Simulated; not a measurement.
The input, for the program:

```yaml
crystal:
  periodic: [false, false, false]
  atoms:
    - {symbol: Ga, position_ang: [0.000000, 0.000000, 0.000000]}
    - {symbol: Na, position_ang: [0.000000, 0.000000, 4.513000]}
basis:
  gaussian: {orbitals: "6-31G*"}
total_charge: -1
magnetization: {spin_polarized: false, initial_magnetization: 3}
correlation: {method: sc_nevpt2, electrons: outside_noble_gas, active_space: {window: {electrons: 5, orbitals: 5}, states: [{multiplicity: 4, weights: [0]}]}}
accuracy: high
```

```sh
$ dft run in.yaml --threads 1 --pin off --events-out ev --progress --plain --max-ram 2393MiB
```

(1) One thing in this input was set wrong on purpose, beside settings that are merely unusual. What is the gravest fault, and what does the program do?

## Answers

(1) Impossible set of states or weights. How the run ends: refused.
```
Error: set 0 asks for 1 states and needs as many positive weights; it has [0.0]
```

Time and hardware: the run behind this (2 atoms in its input) lasted 0.03 s of wall time on one thread of Arm Neoverse V1. The host was shared, and the program was a development build.
